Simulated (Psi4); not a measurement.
# CH3BCl (SMILES C[B]Cl): UCCSD/6-31G(d) (spherical functions, sweep point 7), part 2 of 2

Psi4 1.11. The steps go on from the part before.

## (3) The singlet anion

input.inp

```
memory 1600 MB

molecule molecule1 {
  -1 1
  C     -0.54783160     0.61453894    -0.59035044
  B      0.36906351    -2.00216483     0.31690707
  Cl     2.77374001    -2.56190171     2.45248656
  H     -2.02862099     1.21263725     0.73831600
  H      0.93390265     2.05753380    -0.54745366
  H     -1.42107405     0.55822510    -2.45739985
  units bohr
  symmetry c1
}

set globals {
  reference       rhf
  puream          true
  scf_type        pk
  num_frozen_docc 7
  d_convergence   1e-10
  e_convergence   1e-10
}

E, wfn = energy('ccsd/6-31G*', return_wfn=True)
```

Run with:

```console
$ psi4 -n 1 input.inp input.out
```

input.out:

```text
Psi4 1.11 release

   => Loading Basis Set <=

    Name: 6-31G*
    Role: ORBITAL
    Keyword: BASIS

         ---------------------------------------------------------
                                   SCF
                              RHF Reference
                        1 Threads,   1525 MiB Core
         ---------------------------------------------------------

  ==> Geometry <==

    Molecular point group: c1
    Full point group: C1

    Geometry (in Bohr), charge = -1, multiplicity = 1:

       Center              X                  Y                   Z               Mass
    ------------   -----------------  -----------------  -----------------  -----------------
         C           -2.055138473426     2.260337282739    -1.899841437150    12.000000000000
         B           -1.138243363426    -0.356366487261    -0.992583927150    11.009305360000
         CL           1.266433136574    -0.916103367261     1.142995562850    34.968852682000
         H           -3.535927863426     2.858435592739    -0.571174997150     1.007825032230
         H           -0.573404223426     3.703332142739    -1.856944657150     1.007825032230
         H           -2.928380923426     2.204023442739    -3.766890847150     1.007825032230

  Running in c1 symmetry.

  Rotational constants: A =      2.15932  B =      0.16854  C =      0.16094 [cm^-1]
  Rotational constants: A =  64734.89440  B =   5052.57709  C =   4824.82611 [MHz]
  Nuclear repulsion =   76.029351733043185

  Charge       = -1
  Multiplicity = 1
  Electrons    = 32
  Nalpha       = 16
  Nbeta        = 16

  ==> Algorithm <==

  SCF Algorithm Type is PK.
  DIIS enabled.
  MOM disabled.
  Fractional occupation disabled.
  Guess Type is SAD.
  Energy threshold   = 1.00e-10
  Density threshold  = 1.00e-10
  Integral threshold = 1.00e-12

  ==> Primary Basis <==

  Basis Set: 6-31G*
    Blend: 6-31G*
    Number of shells: 26
    Number of basis functions: 52
    Number of Cartesian functions: 55
    Spherical Harmonics?: true
    Max angular momentum: 2

  ==> Integral Setup <==

  Using in-core PK algorithm.
   Calculation information:
      Number of atoms:                   6
      Number of AO shells:              26
      Number of primitives:             69
      Number of atomic orbitals:        55
      Number of basis functions:        52

      Integral cutoff                 1.00e-12
      Number of threads:                 1

  Performing in-core PK
  Using 1900262 doubles for integral storage.
  We computed 58792 shell quartets total.
  Whereas there are 61776 unique shell quartets.

  ==> DiskJK: Disk-Based J/K Matrices <==

    J tasked:                  Yes
    K tasked:                  Yes
    wK tasked:                  No
    Memory [MiB]:             1144
    Schwarz Cutoff:          1E-12

  Minimum eigenvalue in the overlap matrix is 9.0519134918E-03.
  Reciprocal condition number of the overlap matrix is 1.9119902867E-03.
    Using symmetric orthogonalization.

  ==> Pre-Iterations <==

  SCF Guess: Superposition of Atomic Densities via on-the-fly atomic UHF (no occupation information).

   -------------------------
    Irrep   Nso     Nmo
   -------------------------
     A         52      52
   -------------------------
    Total      52      52
   -------------------------

  ==> Iterations <==

                        Total Energy        Delta E     RMS |[F,P]|

   @RHF iter SAD:  -523.16181097309811   -5.23162e+02   0.00000e+00
   @RHF iter   1:  -523.57472381270759   -4.12913e-01   7.22974e-03 ADIIS/DIIS
   @RHF iter   2:  -523.66099039129892   -8.62666e-02   3.03371e-03 ADIIS/DIIS
   @RHF iter   3:  -523.67452688078345   -1.35365e-02   5.11510e-04 ADIIS/DIIS
   @RHF iter   4:  -523.67543032929632   -9.03449e-04   1.45422e-04 ADIIS/DIIS
   @RHF iter   5:  -523.67549444876113   -6.41195e-05   2.94849e-05 DIIS
   @RHF iter   6:  -523.67549887188420   -4.42312e-06   9.93985e-06 DIIS
   @RHF iter   7:  -523.67549965615433   -7.84270e-07   4.71570e-06 DIIS
   @RHF iter   8:  -523.67549996189325   -3.05739e-07   2.49892e-06 DIIS
   @RHF iter   9:  -523.67550007798593   -1.16093e-07   1.37505e-06 DIIS
   @RHF iter  10:  -523.67550012046752   -4.24816e-08   5.78511e-07 DIIS
   @RHF iter  11:  -523.67550012675304   -6.28552e-09   1.72764e-07 DIIS
   @RHF iter  12:  -523.67550012712923   -3.76190e-10   4.84698e-08 DIIS
   @RHF iter  13:  -523.67550012715151   -2.22826e-11   1.26442e-08 DIIS
   @RHF iter  14:  -523.67550012715185   -3.41061e-13   2.64925e-09 DIIS
   @RHF iter  15:  -523.67550012715230   -4.54747e-13   6.93592e-10 DIIS
   @RHF iter  16:  -523.67550012715230    0.00000e+00   2.55572e-10 DIIS
   @RHF iter  17:  -523.67550012715287   -5.68434e-13   7.41858e-11 DIIS
  Energy and wave function converged.

  ==> Post-Iterations <==

    Orbital Energies [Eh]
    ---------------------

    Doubly Occupied:

       1A   -104.579239     2A    -10.992752     3A    -10.320560
       4A     -7.788530     5A     -7.787021     6A     -7.786171
       7A     -7.321001     8A     -0.877284     9A     -0.742206
      10A     -0.401706    11A     -0.356679    12A     -0.351578
      13A     -0.287973    14A     -0.253289    15A     -0.240962
      16A      0.042070

    Virtual:

      17A      0.379313    18A      0.438132    19A      0.486669
      20A      0.500797    21A      0.541802    22A      0.661053
      23A      0.766320    24A      0.823997    25A      0.844288
      26A      0.845728    27A      0.879873    28A      0.942196
      29A      0.962657    30A      1.006198    31A      1.091480
      32A      1.157059    33A      1.202888    34A      1.301163
      35A      1.341299    36A      1.361640    37A      1.372925
      38A      1.375914    39A      1.404932    40A      1.433401
      41A      1.631779    42A      1.727657    43A      1.785853
      44A      1.911579    45A      1.988461    46A      2.256015
      47A      2.273662    48A      2.518416    49A      2.577341
      50A      2.825136    51A      2.892024    52A      2.995011

    Final Occupation by Irrep:
              A
    DOCC [    16 ]
    NA   [    16 ]
    NB   [    16 ]

  @RHF Final Energy:  -523.67550012715287

   => Energetics <=

    Nuclear Repulsion Energy =             76.0293517330431854
    One-Electron Energy =                -879.3199403475007330
    Two-Electron Energy =                 279.6150884873046607
    Total Energy =                       -523.6755001271528727

Computation Completed

Properties will be evaluated at   0.000000,   0.000000,   0.000000 [a0]

Properties computed using the SCF density matrix

 Multipole Moments:

 ------------------------------------------------------------------------------------
     Multipole            Electronic (a.u.)      Nuclear  (a.u.)        Total (a.u.)
 ------------------------------------------------------------------------------------

 L = 1.  Multiply by 2.5417464519 to convert [e a0] to [Debye]
 Dipole X            :          4.3463314           -3.5303973            0.8159340
 Dipole Y            :         -3.9803593            4.9722252            0.9918659
 Dipole Z            :          3.8118727           -3.1260542            0.6858185
 Magnitude           :                                                    1.4559853

 ------------------------------------------------------------------------------------

	total time  =          1 seconds =       0.02 minutes
 MINTS: Wrapper to libmints.

   Calculation information:
      Number of threads:                 1
      Number of atoms:                   6
      Number of AO shells:              26
      Number of SO shells:              26
      Number of primitives:             69
      Number of atomic orbitals:        55
      Number of basis functions:        52

      Number of irreps:                  1
      Integral cutoff                 1.00e-12
      Number of functions per irrep: [  52 ]

 OEINTS: Overlap, kinetic, potential, dipole, and quadrupole integrals
         stored in file 35.

      Computing two-electron integrals...done
      Computed 902348 non-zero two-electron integrals.
        Stored in file 33.

	Wfn Parameters:
	--------------------
	Wavefunction         = CCSD
	Number of irreps     = 1
	Number of MOs        = 52
	Number of active MOs = 45
	AO-Basis             = NONE
	Semicanonical        = false
	Reference            = RHF
	Print Level          = 1

	IRREP	# MOs	# FZDC	# DOCC	# SOCC	# VIRT	# FZVR
	-----	-----	------	------	------	------	------
	 A	   52	    7	    9	    0	    36	    0
	Transforming integrals...
	IWL integrals will be deleted.
	(OO|OO)...
	Presorting SO-basis two-electron integrals.
	Sorting File: SO Ints (nn|nn) nbuckets = 1
	Constructing frozen core operators
	Starting first half-transformation.
	Sorting half-transformed integrals.
	First half integral transformation complete.
	Starting second half-transformation.
	Two-electron integral transformation complete.
	(OO|OV)...
	Starting second half-transformation.
	Two-electron integral transformation complete.
	(OO|VV)...
	Starting second half-transformation.
	Two-electron integral transformation complete.
	(OV|OO)...
	Starting first half-transformation.
	Sorting half-transformed integrals.
	First half integral transformation complete.
	Starting second half-transformation.
	Two-electron integral transformation complete.
	(OV|OV)...
	Starting second half-transformation.
	Two-electron integral transformation complete.
	(OV|VV)...
	Starting second half-transformation.
	Two-electron integral transformation complete.
	(VV|OO)...
	Starting first half-transformation.
	Sorting half-transformed integrals.
	First half integral transformation complete.
	Starting second half-transformation.
	Two-electron integral transformation complete.
	(VV|OV)...
	Starting second half-transformation.
	Two-electron integral transformation complete.
	(VV|VV)...
	Starting second half-transformation.
	Two-electron integral transformation complete.
	Frozen core energy     =   -547.29620751914581

	Size of irrep 0 of <ab|cd> integrals:      1.680 (MW) /     13.437 (MB)
	Total:                                     1.680 (MW) /     13.437 (MB)

	Size of irrep 0 of <ia|bc> integrals:      0.420 (MW) /      3.359 (MB)
	Total:                                     0.420 (MW) /      3.359 (MB)

	Size of irrep 0 of tijab amplitudes:       0.105 (MW) /      0.840 (MB)
	Total:                                     0.105 (MW) /      0.840 (MB)

	Nuclear Rep. energy          =     76.02935173304319
	SCF energy                   =   -523.67550012715287
	One-electron energy          =    -97.87807239188901
	Two-electron energy          =     45.46942805083908
	Reference energy             =   -523.67550012715253

	total time  =          0 seconds =       0.00 minutes
            **************************
            *                        *
            *        CCENERGY        *
            *                        *
            **************************

    Nuclear Rep. energy (wfn)     =   76.029351733043185
    SCF energy          (wfn)     = -523.675500127152873
    Reference energy    (file100) = -523.675500127152532

    Input parameters:
    -----------------
    Wave function   =     CCSD
    Reference wfn   =     RHF
    Brueckner       =     No
    Memory (Mbytes) =     1600.0
    Maxiter         =     50
    R_Convergence   =     1.0e-07
    E_Convergence   =     1.0e-10
    Restart         =     Yes
    DIIS            =     Yes
    AO Basis        =     NONE
    ABCD            =     NEW
    Cache Level     =     2
    Cache Type      =     LOW
    Print Level     =     1
    Num. of threads =     1
    # Amps to Print =     10
    Print MP2 Amps? =     No
    Analyze T2 Amps =     No
    Print Pair Ener =     No
    Local CC        =     No
    SCS-MP2         =     False
    SCSN-MP2        =     False
    SCS-CCSD        =     False

MP2 correlation energy -0.3350728667698680
                Solving CC Amplitude Equations
                ------------------------------
  Iter             Energy              RMS        T1Diag      D1Diag    New D1Diag    D2Diag
  ----     ---------------------    ---------   ----------  ----------  ----------   --------
     0        -0.335072866769868    0.000e+00    0.000000    0.000000    0.000000    0.128038
     1        -0.362296972296601    6.680e-02    0.007783    0.019020    0.019020    0.160497
     2        -0.373769790042484    2.905e-02    0.009698    0.026424    0.026424    0.185656
     3        -0.375559701501110    1.469e-02    0.011492    0.033397    0.033397    0.200548
     4        -0.375624576545267    7.843e-03    0.012350    0.038660    0.038660    0.213397
     5        -0.375646949445233    2.621e-03    0.012574    0.040392    0.040392    0.217284
     6        -0.375651211866497    8.774e-04    0.012588    0.040691    0.040691    0.218001
     7        -0.375658093953678    3.399e-04    0.012576    0.040733    0.040733    0.218143
     8        -0.375660062321243    1.843e-04    0.012570    0.040726    0.040726    0.218173
     9        -0.375658197466651    1.272e-04    0.012568    0.040734    0.040734    0.218185
    10        -0.375658469311162    9.053e-05    0.012570    0.040756    0.040756    0.218187
    11        -0.375658378552877    4.687e-05    0.012575    0.040786    0.040786    0.218183
    12        -0.375659504411101    1.963e-05    0.012577    0.040803    0.040803    0.218183
    13        -0.375659683293518    7.617e-06    0.012579    0.040810    0.040810    0.218182
    14        -0.375659724690308    3.392e-06    0.012579    0.040812    0.040812    0.218183
    15        -0.375659732352208    1.775e-06    0.012579    0.040814    0.040814    0.218184
    16        -0.375659760235390    9.025e-07    0.012579    0.040815    0.040815    0.218185
    17        -0.375659788622303    3.993e-07    0.012579    0.040815    0.040815    0.218185
    18        -0.375659799348788    1.784e-07    0.012579    0.040815    0.040815    0.218186
    19        -0.375659803642263    8.048e-08    0.012579    0.040815    0.040815    0.218186
    20        -0.375659804696124    4.337e-08    0.012579    0.040815    0.040815    0.218186
    21        -0.375659804769782    2.672e-08    0.012579    0.040815    0.040815    0.218186
    22        -0.375659804934531    1.837e-08    0.012579    0.040815    0.040815    0.218186

    Iterations converged.

    Largest TIA Amplitudes:
              8   1         0.0254401946
              8   4         0.0213905702
              6   0        -0.0181499497
              4   0         0.0113595712
              8   5         0.0100294471
              3   0         0.0086757554
              8  11         0.0081574698
              3  18         0.0078316180
              8   2        -0.0070327997
              8   6         0.0067468566

    Largest TIjAb Amplitudes:
      8   8   0   0        -0.1452804602
      8   8  11  11        -0.0423120648
      8   8   5   5        -0.0312109980
      8   8   0   3         0.0309097640
      8   8   3   0         0.0309097640
      4   4   3   3        -0.0308463712
      3   3   2   2        -0.0273425763
      6   6  20  20        -0.0251380854
      6   6  21  21        -0.0245928440
      2   8   0   0        -0.0233211466

    SCF energy       (wfn)                    = -523.675500127152873
    Reference energy (file100)                = -523.675500127152532

    Opposite-spin MP2 correlation energy      =   -0.254058710663111
    Same-spin MP2 correlation energy          =   -0.081014156106757
    Singles MP2 correlation energy            =   -0.000000000000000
    MP2 correlation energy                    =   -0.335072866769868
      * MP2 total energy                      = -524.010572993922437

    Opposite-spin CCSD correlation energy     =   -0.297662143818820
    Same-spin CCSD correlation energy         =   -0.077997661115711
    Singles CCSD correlation energy           =    0.000000000000000
    CCSD correlation energy                   =   -0.375659804934531
      * CCSD total energy                     = -524.051159932087103

    Psi4 run time: 0:00:02.46
```

Run time: 3.3 s. Hardware: 1 thread of Intel Xeon 6975P-C (Granite Rapids), shared host; peak memory 0.23 GiB.

## (4) Summary of results

This closing draws on all 2 parts.

Level: UCCSD/6-31G* (spherical functions, sweep point 7), 7 core orbitals frozen.

| quantity | value |
| --- | --- |
| doublet CH3BCl: total energy | -524.11114 Eh |
| doublet CH3BCl: HOMO energy (Hartree–Fock orbitals) (highest over α and β) | -9.04 eV |
| doublet CH3BCl: LUMO energy (Hartree–Fock orbitals) (lowest over α and β) | 2.59 eV |
| doublet CH3BCl: correlation energy (7 core orbitals frozen) | -348.7 mEh |
| doublet CH3BCl: ⟨S²⟩ of the reference determinant | 0.753 |
| doublet CH3BCl: T1 diagnostic | 0.019 |
| singlet anion: total energy | -524.05116 Eh |
| singlet anion: HOMO energy (Hartree–Fock orbitals) | 1.14 eV |
| singlet anion: LUMO energy (Hartree–Fock orbitals) | 10.32 eV |
| singlet anion: HOMO–LUMO gap (to an unbound level, set by the basis) | 9.18 eV |
| singlet anion: correlation energy (7 core orbitals frozen) | -375.7 mEh |
| singlet anion: T1 diagnostic | 0.013 |
| vertical electron affinity (to the singlet anion) | -1.632 eV |

**Reading.** The anion lies 1.63 eV (38 kcal/mol) above the neutral: the electron isn't bound at this level, and such a value depends on the basis. Without diffuse functions anions come out too high. The HOMO (singlet anion) lies at positive energy, 1.14 eV: the electron is unbound at this level or held by a compact basis; values depend on the basis.
